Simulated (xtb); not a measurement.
C$_{2}$H$_{5}$O, doublet, at a GFN2-xTB geometry. Base run: xtb 6.7.1 with GFN1-xTB.

Geometry (Å):
```xyz
8

C      1.1931    -0.3693    -0.0155
C     -0.0093     0.4805    -0.1555
O     -1.2058    -0.0862     0.2249
H     -1.9301     0.5180     0.0390
H     -0.0390     1.2811    -0.8778
H      2.0770     0.2488     0.1348
H      1.0653    -1.0351     0.8346
H      1.3708    -0.9902    -0.9034
```
Charge 0, spin multiplicity 2.
All else is at xtb's defaults.
Base energy -11.54341 Eh.

Variants of this job, named by their change:

| change | ΔE vs base (eV) | SCF cycles | dipole (D) |
|---|---|---|---|
| base | 0.00 | 9 | 1.94 |
| charge = 1; multiplicity = 1 | 12.75 | 11 | - |
| charge = 0; multiplicity = 4 | 10.00 | 17 | 2.11 |
| charge = 0; multiplicity = 6 | 21.36 | 16 | 0.97 |
| charge = 1; multiplicity = 3 | 16.89 | 10 | - |
| charge = 2; multiplicity = 2 | 37.16 | 13 | - |
| charge = -1; multiplicity = 1 | -3.94 | 9 | - |

All states are at the same geometry, so the differences are vertical. In GFN-xTB differences between charges lack an empirical shift and aren't ionisation energies, and spin states lack spin polarisation.
